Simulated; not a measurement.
How the formation enthalpy of rock-salt VC moves with the method

No measured value is used here.

```tsv
level (code)	value (eV/atom)
LDA	-0.543
PBE	-0.435
PBEsol	-0.523
r²SCAN	-0.535
HSE06	-0.535
PBE0	-0.532
r²SCAN0	-0.576
r²SCANh	-0.547
```

HSE06, PBE0, r²SCAN0, r²SCANh: the run has no spin polarisation, so it can have missed a magnetic state. Each level is taken at its own relaxed cell. Cutoffs and k meshes differ between the levels. The program's density-functional and Hartree–Fock values are scalar-relativistic unless marked +SOC, with PAW data made under PBE.

The program is a first-principles code.
